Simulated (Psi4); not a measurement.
# LiCl (SMILES [Li][Cl]): a chain of runs, part 2 of 2

Psi4 1.11.

## Step 4: The doublet cation: a structure relaxation at U-r2SCAN-3c/def2-mTZVPP (density fitting) (run 3)

File calc.inp:

```
memory 1.6 GB

molecule geom {
  1 2
  Li     0.860334    -0.327583     0.506811
  Cl    -0.847630     0.327001    -0.386178
  symmetry c1
}

set {
  reference uks
}

opt('r2scan-3c')
print_variables()
```

On the command line:

```bash
$ psi4 calc.inp calc.out -n 1
```

calc.out:

```text
Psi4 1.11 release

gradient() will perform analytic gradient computation.

   => Loading Basis Set <=

    Name: DEF2-MTZVPP
    Role: ORBITAL
    Keyword: BASIS

   => R2SCAN3C: Empirical Dispersion <=

        a1 =       0.420000
        a2 =       5.650000
       alp =      16.000000
        s6 =       1.000000
        s8 =       0.000000
        s9 =       2.000000
        ga =       2.000000
        gc =       1.000000
        wf =       6.000000

         ---------------------------------------------------------
                                   SCF
                              UKS Reference
                        1 Threads,   1525 MiB Core
         ---------------------------------------------------------

  ==> Geometry <==

    Molecular point group: c1
    Full point group: C_inf_v

    Geometry (in Angstrom), charge = 1, multiplicity = 2:

       Center              X                  Y                   Z               Mass
    ------------   -----------------  -----------------  -----------------  -----------------
         LI           0.000000000000    -0.000000000000     1.695308863406     7.016003436600
         CL          -0.000000000000     0.000000000000    -0.340139635690    34.968852682000

  Running in c1 symmetry.

  Rotational constants: A = ************  B =      0.69630  C =      0.69630 [cm^-1]
  Rotational constants: A = ************  B =  20874.61409  C =  20874.61409 [MHz]
  Nuclear repulsion =   13.259012820100049

  Charge       = 1
  Multiplicity = 2
  Electrons    = 19
  Nalpha       = 10
  Nbeta        = 9

  ==> Algorithm <==

  SCF Algorithm Type is DF.
  DIIS enabled.
  MOM disabled.
  Fractional occupation disabled.
  Guess Type is SAD.
  Energy threshold   = 1.00e-08
  Density threshold  = 1.00e-08
  Integral threshold = 1.00e-12

  ==> Primary Basis <==

  Basis Set: DEF2-MTZVPP
    Blend: DEF2-MTZVPP
    Number of shells: 18
    Number of basis functions: 38
    Number of Cartesian functions: 40
    Spherical Harmonics?: true
    Max angular momentum: 2

  ==> DFT Potential <==

   => LibXC <=

    Version 7.1.2

   => Composite Functional: R2SCAN3C <=

    Deriv               =              1
    GGA                 =           TRUE
    Meta                =           TRUE

    Exchange Hybrid     =          FALSE
    MP2 Hybrid          =          FALSE

   => Exchange Functionals <=

    1.0000   XC_MGGA_X_R2SCAN

   => Correlation Functionals <=

    1.0000   XC_MGGA_C_R2SCAN

   => LibXC Density Thresholds  <==

    XC_MGGA_C_R2SCAN:  1.00E-15
    XC_MGGA_X_R2SCAN:  1.00E-11

   => Molecular Quadrature <=

    Radial Scheme          =       TREUTLER
    Pruning Scheme         =           NONE
    Nuclear Scheme         =       TREUTLER

    Blocking Scheme        =         OCTREE
    BS radius alpha        =              1
    Pruning alpha          =              1
    Radial Points          =             75
    Spherical Points       =            302
    Total Points           =          43582
    Total Blocks           =            432
    Max Points             =            256
    Max Functions          =             38
    Weights Tolerance      =       1.00E-15

   => Loading Basis Set <=

    Name: (DEF2-MTZVPP AUX)
    Role: JKFIT
    Keyword: DF_BASIS_SCF

  ==> Integral Setup <==

  DFHelper Memory: AOs need 0.002 GiB; user supplied 1.021 GiB.
  SCF_SUBTYPE=INCORE selected. In-core MEM_DF algorithm will be used.
  Using in-core AOs.

  ==> MemDFJK: Density-Fitted J/K Matrices <==

    J tasked:                   Yes
    K tasked:                    No
    wK tasked:                   No
    Memory [MiB]:              1045
    Algorithm:                 Core
    Schwarz Cutoff:           1E-12
    Mask sparsity (%):       0.6925
    Fitting Condition:        1E-10

   => Auxiliary Basis Set <=

  Basis Set: (DEF2-MTZVPP AUX)
    Blend: DEF2-UNIVERSAL-JKFIT
    Number of shells: 55
    Number of basis functions: 179
    Number of Cartesian functions: 215
    Spherical Harmonics?: true
    Max angular momentum: 4

  Cached 100.0% of DFT collocation blocks in 0.097 [GiB].

  Minimum eigenvalue in the overlap matrix is 2.5787715068E-02.
  Reciprocal condition number of the overlap matrix is 7.4752888895E-03.
    Using symmetric orthogonalization.

  ==> Pre-Iterations <==

  SCF Guess: Superposition of Atomic Densities via on-the-fly atomic UHF (no occupation information).

   -------------------------
    Irrep   Nso     Nmo
   -------------------------
     A         38      38
   -------------------------
    Total      38      38
   -------------------------

  ==> Iterations <==

                           Total Energy        Delta E     RMS |[F,P]|

[... 1 line left out ...]
   @DF-UKS iter   1:  -467.39591996195838    9.77378e-02   3.69785e-03 DIIS/ADIIS
[... 5 lines left out ...]
   @DF-UKS iter   7:  -467.40268440107911   -4.32078e-09   3.87399e-07 DIIS
[... 5 lines left out ...]
   @DF-UKS iter  13:  -467.40268428354648    1.42580e-08   1.86469e-07 DIIS
[... 13 lines left out ...]
   @S^2 Expected:                7.500000000E-01
[... 48 lines left out ...]
    Nuclear Repulsion Energy =             13.2590128201000486
[... 5 lines left out ...]
    Total Energy =                       -467.4026842809200843
[... 132 lines left out ...]
	Measures of convergence in internal coordinates in au.
[... 121 lines left out ...]
   @DF-UKS iter   1:  -467.40929328224905   -9.29460e-03   1.15849e-04 DIIS/ADIIS
[... 5 lines left out ...]
   @DF-UKS iter   7:  -467.40930206952157   -6.70752e-12   3.15460e-09 DIIS
[... 13 lines left out ...]
   @S   Observed:                5.000000000E-01
[... 15 lines left out ...]
    DFT Exchange-Correlation Energy =     -29.8644539050249165
[... 28 lines left out ...]
 Dipole Z            :          4.1776066           -1.4015526            2.7760540
[... 143 lines left out ...]
    Weights Tolerance      =       1.00E-15
[... 25 lines left out ...]
   @DF-UKS iter   4:  -467.41195405753399   -3.22461e-08   4.35709e-07 DIIS
[... 13 lines left out ...]
   @S^2 Expected:                7.500000000E-01
[... 15 lines left out ...]
    Nuclear Repulsion Energy =             11.8229752768329011
[... 5 lines left out ...]
    Total Energy =                       -467.4119540577985390
[... 101 lines left out ...]
	Measures of convergence in internal coordinates in au.
[... 101 lines left out ...]
   @DF-UKS iter   1:  -467.41259598485800   -4.24158e-03   3.69525e-05 DIIS
[... 5 lines left out ...]
   @DF-UKS iter   7:  -467.41259738115792   -8.52651e-13   1.70733e-09 DIIS
[... 13 lines left out ...]
   @S   Observed:                5.000000000E-01
[... 15 lines left out ...]
    DFT Exchange-Correlation Energy =     -29.8535812546240606
[... 28 lines left out ...]
 Dipole Z            :          4.5893168           -1.5155717            3.0737451
[... 143 lines left out ...]
    Weights Tolerance      =       1.00E-15
[... 42 lines left out ...]
   @DF-UKS iter   4:  -467.41282509343682   -6.59554e-10   2.77509e-07 DIIS
[... 13 lines left out ...]
   @S^2 Expected:                7.500000000E-01
[... 15 lines left out ...]
    Nuclear Repulsion Energy =             11.2901655932242786
[... 5 lines left out ...]
    Total Energy =                       -467.4128250935164601
[... 101 lines left out ...]
	Measures of convergence in internal coordinates in au.
[... 90 lines left out ...]
   @DF-UKS iter   1:  -467.41286517997742   -1.30623e-03   1.17656e-05 DIIS
[... 5 lines left out ...]
  Energy and wave function converged.
[... 14 lines left out ...]
    Final Occupation by Irrep:
[... 14 lines left out ...]
    Empirical Dispersion Energy =          -0.0000117445798624
[... 67 lines left out ...]
    Weights Tolerance      =       1.00E-15
[... 108 lines left out ...]
   @DF-UKS iter   0:  -467.41228410290864   -4.67412e+02   6.67568e-05
[... 5 lines left out ...]
   @DF-UKS iter   6:  -467.41287417881574   -9.09495e-13   2.43876e-09 DIIS
[... 13 lines left out ...]
   @S   Observed:                5.000000000E-01
[... 15 lines left out ...]
    DFT Exchange-Correlation Energy =     -29.8502578575201234
[... 28 lines left out ...]
 Dipole Z            :          4.7681861           -1.5641485            3.2040376
[... 143 lines left out ...]
    Weights Tolerance      =       1.00E-15
[... 25 lines left out ...]
   @DF-UKS iter   4:  -467.41287686222694   -1.39266e-11   4.02256e-08 DIIS
[... 13 lines left out ...]
   @S^2 Observed:                7.543313008E-01
[... 15 lines left out ...]
    One-Electron Energy =                -662.3434406831054275
[... 28 lines left out ...]
 Dipole X            :          0.0000000           -0.0000000            0.0000000
[... 82 lines left out ...]
	   Step    Total Energy     Delta E     Max Force     RMS Force      Max Disp      RMS Disp
[... 86 lines left out ...]
   @DF-UKS iter   2:  -467.41287731467986   -7.12987e-10   1.03986e-06 DIIS
[... 13 lines left out ...]
   @S^2 Expected:                7.500000000E-01
[... 48 lines left out ...]
    Nuclear Repulsion Energy =             11.1219682461443199
[... 5 lines left out ...]
    Total Energy =                       -467.4128773154683927
[... 18 lines left out ...]
 ------------------------------------------------------------------------------------
     Multipole            Electronic (a.u.)      Nuclear  (a.u.)        Total (a.u.)
 ------------------------------------------------------------------------------------

 L = 1.  Multiply by 2.5417464519 to convert [e a0] to [Debye]
 Dipole X            :         -0.0000000           -0.0000000           -0.0000000
 Dipole Y            :         -0.0000000            0.0000000           -0.0000000
 Dipole Z            :          4.7860707           -1.5689771            3.2170935
 Magnitude           :                                                    3.2170935

 ------------------------------------------------------------------------------------

	total time  =          2 seconds =       0.03 minutes

         ------------------------------------------------------------
                                   SCF GRAD
         ------------------------------------------------------------

  ==> Geometry <==

    Molecular point group: c1
    Full point group: C_inf_v

    Geometry (in Angstrom), charge = 1, multiplicity = 2:

       Center              X                  Y                   Z               Mass
    ------------   -----------------  -----------------  -----------------  -----------------
         LI           0.000000000000    -0.000000000000     2.021056116729     7.016003436600
         CL          -0.000000000000     0.000000000000    -0.405496193698    34.968852682000

  Nuclear repulsion =   11.121968246144320

   => Molecular Quadrature <=

    Radial Scheme          =       TREUTLER
    Pruning Scheme         =           NONE
    Nuclear Scheme         =       TREUTLER

    Blocking Scheme        =         OCTREE
    BS radius alpha        =              1
    Pruning alpha          =              1
    Radial Points          =             75
    Spherical Points       =            302
    Total Points           =          43610
    Total Blocks           =            429
    Max Points             =            254
    Max Functions          =             37
    Weights Tolerance      =       1.00E-15

  -Total Gradient:
     Atom            X                  Y                   Z
    ------   -----------------  -----------------  -----------------
       1        0.000000000000    -0.000000000000    -0.000078952409
       2       -0.000000000000    -0.000000000000    -0.000044821610

	total time  =          0 seconds =       0.00 minutes

    			-----------------------------------------

    			 OPTKING 3.0: for geometry optimizations

    			        with contributions from

    			-----------------------------------------

	                            ===> Fragment 1 <==

	 Z (Atomic Numbers)          Masses                          Geom
	       3.000000             7.016003          0.00000000 -0.00000000  3.81924254
	      17.000000            34.968853         -0.00000000  0.00000000 -0.76627675

	 - Coordinate -           - BOHR/RAD -       - ANG/DEG -
	 R(1,2)           =         4.585519           2.426552

	        --- Internal Coordinate Step in ANG or DEG, aJ/ANG or AJ/DEG ---
	-------------------------------------------------------------------------------
	           Coordinate      Previous         Force          Change          New
	           ----------      --------        ------          ------        ------
	               R(1,2)       2.42655        0.00014        0.00044       2.42699
	-------------------------------------------------------------------------------

	                                 ==> Convergence Check <==

	Measures of convergence in internal coordinates in au.

	Criteria marked as inactive (o), active & met (*), and active & unmet ( ).

	----------------------------------------------------------------------------------------------
	   Step    Total Energy     Delta E     Max Force     RMS Force      Max Disp      RMS Disp
	----------------------------------------------------------------------------------------------
	  Convergence Criteria     1.00e-06 *    3.00e-04 *             o    1.20e-03 *             o
	----------------------------------------------------------------------------------------------
	     9    -467.41287732   -4.53e-07 *    1.71e-05 *    1.71e-05 o    8.26e-04 *    8.26e-04 o  ~
	----------------------------------------------------------------------------------------------

Next Geometry in Ang
	Fragment 1 (Ang)

	   Li   0.0000000000  -0.0000000000   2.0212745513
	   Cl  -0.0000000000   0.0000000000  -0.4057146283

    Final optimized geometry and variables:
    Molecular point group: c1
    Full point group: C_inf_v

    Geometry (in Angstrom), charge = 1, multiplicity = 2:

    LI           0.000000000000    -0.000000000000     2.021056116729
    CL          -0.000000000000     0.000000000000    -0.405496193698

  Variable Map:
  ----------------------------------------------------------------------------
  "CURRENT ENERGY"                        =>    -467.412877315468
  "CURRENT REFERENCE ENERGY"              =>    -467.412877315468
  "DD SOLVATION ENERGY"                   =>       0.000000000000
  "DFT FUNCTIONAL TOTAL ENERGY"           =>    -467.412856382002
  "DFT TOTAL ENERGY"                      =>    -467.412877315468
  "DFT VV10 ENERGY"                       =>       0.000000000000
  "DFT XC ENERGY"                         =>     -29.849965145113
  "DISPERSION CORRECTION ENERGY"          =>      -0.000162254066
  "GRID ELECTRONS ALPHA"                  =>      10.000000729942
  "GRID ELECTRONS BETA"                   =>       9.000000515081
  "GRID ELECTRONS TOTAL"                  =>      19.000001245024
  "NUCLEAR REPULSION ENERGY"              =>      11.121968246144
  "ONE-ELECTRON ENERGY"                   =>    -662.327853515708
  "OPTIMIZATION ITERATIONS"               =>       9.000000000000
  "PCM POLARIZATION ENERGY"               =>       0.000000000000
  "PE ENERGY"                             =>       0.000000000000
  "R2SCAN3C DISPERSION CORRECTION ENERGY" =>      -0.000162254066
  "SCF ITERATION ENERGY"                  =>    -467.412877315468
  "SCF ITERATIONS"                        =>       5.000000000000
  "SCF TOTAL ENERGY"                      =>    -467.412877315468
  "TWO-ELECTRON ENERGY"                   =>     213.642994032674
  "XC GRID RADIAL POINTS"                 =>      75.000000000000
  "XC GRID SPHERICAL POINTS"              =>     302.000000000000
  "XC GRID TOTAL POINTS"                  =>   43610.000000000000

  Array Variable Map:
  ----------------------------------------------------------------------------
  "-D GRADIENT"                           =>      -0.000000000000 ... 0.000290665475 2 by 3
  "CURRENT DIPOLE"                        =>      -0.000000000000 ... 3.217093526290 1 by 3
  "CURRENT GRADIENT"                      =>       0.000000000000 ... -0.000044821610 2 by 3
  "DFT TOTAL GRADIENT"                    =>       0.000000000000 ... -0.000044821610 2 by 3
  "DISPERSION CORRECTION GRADIENT"        =>      -0.000000000000 ... 0.000017680342 2 by 3
  "R2SCAN3C DISPERSION CORRECTION GRADIENT" =>      -0.000000000000 ... 0.000017680342 2 by 3
  "SCF DIPOLE"                            =>      -0.000000000000 ... 3.217093526290 1 by 3
  "SCF TOTAL ENERGIES"                    =>    -467.412750811177 ... -467.412877315468 1 by 6
  "SCF TOTAL GRADIENT"                    =>       0.000000000000 ... -0.000044821610 2 by 3

    Psi4 run time: 0:00:29.48

[set-up sections that repeat, and orbital energies of the middle runs, are left out above]
```

The script printed:

```text
Optimizer: Optimization complete!
```

Wall time 31 s (1 thread of Intel Xeon Platinum 8259CL at 2.50GHz (Skylake/Cascade Lake), shared host); peak memory 0.34 GiB.

Steps, from the record of the run:

| step | energy from the first frame kept (eV) | largest force (eV/Å) |
| --- | --- | --- |
| 0 | 0.0000 | 1.9017 |
| 1 | -0.1801 | 0.9077 |
| 2 | -0.2522 | 0.3864 |
| 3 | -0.2698 | 0.1934 |
| 4 | -0.2759 | 0.0794 |
| 5 | -0.2770 | 0.0368 |
| 6 | -0.2773 | 0.0186 |
| 7 | -0.2774 | 0.0078 |
| 8 | -0.2774 | 0.0041 |

After the run. Bond lengths: Li1–Cl2 2.427 Å.

## Step 5: A single-point energy at r2SCAN-3c/def2-mTZVPP (density fitting) (run 4)

File calc.inp:

```
memory 1600 MB

molecule molecule1 {
  0 1
  Li     1.133672    -0.432341     0.649722
  Cl    -0.902471     0.348019    -0.414851
}


E = energy("r2scan-3c")
```

On the command line:

```bash
$ psi4 -n 1 calc.inp calc.out
```

calc.out, shortened:

```text
[...]
  Running in c2v symmetry.
[...]
  Nuclear repulsion =   11.121968620950641
[...]
  Multiplicity = 1
[...]
  Nalpha       = 10
  Nbeta        = 10
[...]
    Number of basis functions: 38
[...]
   @DF-RKS iter   1:  -467.66760467836673   -2.27690e-01   1.71436e-02 DIIS/ADIIS
[...]
   @DF-RKS iter   7:  -467.75506388790518   -4.09593e-08   9.87503e-07 DIIS
[...]
    Orbital Energies [Eh]
    ---------------------
    Doubly Occupied:
       1A1  -101.095115     2A1    -9.249762     3A1    -6.990618
       1B2    -6.988286     1B1    -6.988286     4A1    -2.001978
       5A1    -0.645046     6A1    -0.222376     2B1    -0.197514
       2B2    -0.197514
[...]
  @DF-RKS Final Energy:  -467.75506388790518
   => Energetics <=
    Nuclear Repulsion Energy =             11.1219686209506410
    One-Electron Energy =                -669.4752104531906980
    Two-Electron Energy =                 220.7226448554021374
    DFT Exchange-Correlation Energy =     -30.1244350319248788
    Empirical Dispersion Energy =          -0.0000318791423588
    VV10 Nonlocal Energy =                  0.0000000000000000
    Total Energy =                       -467.7550638879051803
[...]
 Multipole Moments:
 ------------------------------------------------------------------------------------
     Multipole            Electronic (a.u.)      Nuclear  (a.u.)        Total (a.u.)
 ------------------------------------------------------------------------------------
 L = 1.  Multiply by 2.5417464519 to convert [e a0] to [Debye]
 Dipole X            :          0.0000000            0.0000000            0.0000000
 Dipole Y            :          0.0000000            0.0000000            0.0000000
 Dipole Z            :          5.0309673           -1.5689771            3.4619902
 Magnitude           :                                                    3.4619902
[...]
```

Run time: 5.4 s. Hardware: 1 thread of Intel Xeon Platinum 8259CL at 2.50GHz (Skylake/Cascade Lake), shared host; peak memory 0.3 GiB.

## Step 6: What came out

The summary covers parts 1 to 2.

| quantity | value |
| --- | --- |
| run 1, r2SCAN-3c/def2-mTZVPP: total energy at the end | -467.77032 Eh |
| run 1, r2SCAN-3c/def2-mTZVPP: dipole moment | 7.10 D |
| run 1, r2SCAN-3c/def2-mTZVPP: HOMO energy | -5.98 eV |
| run 1, r2SCAN-3c/def2-mTZVPP: LUMO energy | -1.06 eV |
| run 1, r2SCAN-3c/def2-mTZVPP: HOMO–LUMO gap | 4.92 eV |
| run 1, r2SCAN-3c/def2-mTZVPP: bond length | 2.035 Å |
| doublet cation, run 2: total energy | -467.40268 Eh |
| doublet cation, run 2: HOMO energy (highest over α and β) | -14.97 eV |
| doublet cation, run 2: LUMO energy (lowest over α and β) | -13.84 eV |
| doublet cation, run 2: ⟨S²⟩ | 0.754 |
| doublet cation, run 3: total energy at the end | -467.41288 Eh |
| doublet cation, run 3: HOMO energy (highest over α and β) | -14.21 eV |
| doublet cation, run 3: LUMO energy (lowest over α and β) | -13.08 eV |
| doublet cation, run 3: bond length | 2.427 Å |
| doublet cation, run 3: ⟨S²⟩ | 0.754 |
| run 4, r2SCAN-3c/def2-mTZVPP: total energy | -467.75506 Eh |
| run 4, r2SCAN-3c/def2-mTZVPP: dipole moment | 8.80 D |
| run 4, r2SCAN-3c/def2-mTZVPP: HOMO energy | -5.37 eV |
| run 4, r2SCAN-3c/def2-mTZVPP: LUMO energy | -1.36 eV |
| run 4, r2SCAN-3c/def2-mTZVPP: HOMO–LUMO gap | 4.01 eV |
| adiabatic ionisation energy (to the doublet cation, no zero-point term) | 9.727 eV |

In words: The adiabatic ionisation energy (to the doublet cation, no zero-point term) is 9.73 eV (938 kJ/mol). The optimisation (run 1, r2SCAN-3c/def2-mTZVPP) took 3 steps and changed the energy by -0.000 eV. At r2SCAN-3c/def2-mTZVPP: The measured bond length is 2.021 Å (Huber and Herzberg, Constants of Diatomic Molecules); the computed value is 0.015 Å (0.7 %) too high. The optimisation (doublet cation, run 3) took 9 steps and changed the energy by -0.277 eV.
